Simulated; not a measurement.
`NC/N=C/S`. Total charge 0; spin multiplicity 1.

```xyz
11

N    -2.042   -0.512    0.045
C    -0.939    0.275    0.523
N     0.090    0.505   -0.478
C     1.266    0.171   -0.189
S     2.569    0.406   -1.337
H    -2.464   -0.063   -0.759
H    -1.718   -1.421   -0.261
H    -0.523   -0.211    1.419
H    -1.322    1.254    0.827
H     1.559   -0.272    0.773
H     3.525   -0.131   -0.564
```

Problem. List the harmonic frequencies (cm⁻¹, unscaled) at PBE0-D4/def2-TZVP. (Estimate.)

Solution. The program gave: 96, 167, 230, 303, 334, 404, 503, 824, 859, 919, 948, 979, 1061, 1153, 1230, 1331, 1383, 1388, 1484, 1670, 1721, 2720, 2989, 3020, 3078, 3526, 3606.

Problem. Is this a minimum?

Solution. Yes, all 27 modes are real.

Problem. Give the ideal-gas thermochemistry at 298.15 K and 1 bar (rigid rotor, harmonic oscillator; point group C1, symmetry number 1).

Solution. Zero-point energy 226.8 kJ/mol; H(298) − E = 246.1 kJ/mol; entropy 330.0 J/(mol·K), of which translation 165.0, rotation 110.4, vibration 54.7; G(298) − E = 147.7 kJ/mol. Modes under 100 cm⁻¹ are hindered rotations or soft bends, so the harmonic entropy is rough.

Problem. Rotational constants (cm⁻¹)?

Solution. 0.6683, 0.05046, 0.04931.

Wall times of runs on this molecule (11 atoms): PBE0-D4/def2-TZVP relaxation, 20 s; PBE0-D4/def2-TZVP vibrational analysis, 2.1 min. They ran on 4 threads of Arm Neoverse V2 (where recorded). Some hosts were shared, so the times are rough. The program was a development build.
